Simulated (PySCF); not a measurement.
Checking a proposed structure

A compound C5H8 gives the data below (simulated from a calculation) and was assigned the structure `C#CC(C)C`.

$^{13}$C{$^{1}$H} NMR (computed): δ 89.2 (C), 74.2 (CH), 28.6 (CH2), 23.6 (CH2), 17.1 (CH3).

$^{1}$H NMR (500 MHz, computed): δ 2.14 (td, J = 7.6, 3.7 Hz, 2H), 1.66 (sext, J = 7.7 Hz, 2H), 1.34 (t, J = 3.7 Hz, 1H), 1.00 (t, J = 7.8 Hz, 3H).

- spin–spin couplings from B3LYP/pcJ-1 (without the spin–dipole term)
- NMR shieldings at PBE0/pcSseg-1/GIAO
- structure optimised with GFN2-xTB
- program: PySCF 2.14
- one computed conformer, isolated molecule, non-relativistic, equivalent nuclei averaged

References, each an isolated molecule treated in the same way: TMS for $^{1}$H (31.72 ppm) and $^{13}$C (186.93 ppm).

Task: Compare with the shifts computed for the proposed structure, pairing carbons in order of shift.

Result: Structure with atom numbers: `[CH:1]#[C:2][CH:3]([CH3:4])[CH3:5]`. Hydrogens are named by the atom that carries them.

| atom | computed for proposal | given list | difference |
| --- | --- | --- | --- |
| C2 | 94.6 | 89.2 | +5.4 |
| C1 | 74.6 | 74.2 | +0.4 |
| C4 | 25.4 | 28.6 | -3.2 |
| C5 | 25.4 | 23.6 | +1.8 |
| C3 | 23.0 | 17.1 | +5.9 |

The rms difference is 3.9 ppm and the largest +5.9 ppm at C3 (propargylic sp3 CH). The proposal also would give 4 carbon signals, not 5. The carbon types in order of shift don't match either: C, CH, CH3, CH3, CH for the proposal against C, CH, CH2, CH2, CH3 in the data. The proposal doesn't fit.

Task: Which isomer fits?

Result: `C#CCCC`.

- Carbon types of the structure: 1 × C, 1 × CH, 2 × CH2, 1 × CH3, which accounts for all hydrogens.
- δC 89.2: alkyne carbon; sp carbons lie upfield of alkene carbons because the cylindrical π system leaves one tensor component strongly shielded.
- δC 74.2: terminal alkyne carbon; sp carbons lie upfield of alkene carbons because the cylindrical π system leaves one tensor component strongly shielded.
- δC 23.6: propargylic sp3 CH2; a saturated carbon with 2 carbon neighbours and no heteroatom attached.
- δH 1.00: hydrogen on a methyl carbon; far from electronegative atoms and π systems.
- The protons at 1.66 and 1.00 share a coupling of 7.8 Hz (vicinal).
- The protons at 2.14 and 1.66 share a coupling of 7.6 Hz (vicinal).

Other isomers checked: CC1=C[C@@H]1C (rms 28.5 ppm); C=C1C[C@@H]1C (rms 30.5 ppm).

The shifts were computed for this structure.

Splittings below 1 Hz are ignored in the labels, and close J values are merged. Unscaled 3J(H,H) at this level run about 10 % above measured values. Shifts are as computed. Against solution values, carbons near 30 ppm lie about +3 ppm off and those near 130 ppm about +5 ppm. Of 1211 compounds with measured shifts, 218 miss one by over three times the rms of a fit or turn the order of signals round; such compounds aren't used in these exercises. Chain 3J(H,H) values assume equally populated staggered rotamers: (2 J gauche + J anti)/3.

Wall time of the runs with 13 atoms in the input: PBE0/pcSseg-1 NMR shielding (4 runs), 6.9 to 10 s each; B3LYP/pcJ-1 indirect spin-spin coupling, 16 s. They ran on one thread (processor not recorded). This isn't a like-for-like benchmark.
